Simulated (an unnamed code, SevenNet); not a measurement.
**Tetragonal perovskite KNbO₃ (high-temperature phase): equilibrium lattice constant a by level of theory**

No measured value is used here.

```
level (code)           value (Å)
---------------------  ---------
SevenNet-0                 4.026
LDA (unnamed code)                   ?
PBE (unnamed code)               3.992
PBE-D3(BJ) (unnamed code)            ?
r²SCAN (unnamed code)            3.975
r²SCAN+rVV10 (unnamed code)      3.970
HSE06 (unnamed code)             3.954
PBE0 (unnamed code)              3.954
r²SCAN0 (unnamed code)               ?
```

Q: Fill in the missing entries.

A: 
- LDA (unnamed code), value (Å): 3.943
- PBE-D3(BJ) (unnamed code), value (Å): 3.983
- r²SCAN0 (unnamed code), value (Å): 3.946

All levels: the cell is the tetragonal one (P4mm), which can be a saddle point above a distorted one of lower symmetry. Cutoffs and k meshes differ between the levels. The unnamed code's density-functional and Hartree–Fock values are scalar-relativistic unless marked +SOC, with PAW data made under PBE.

Machine-learned potentials (SevenNet-0) are trained on DFT data: a solid inside that data is no test of them.
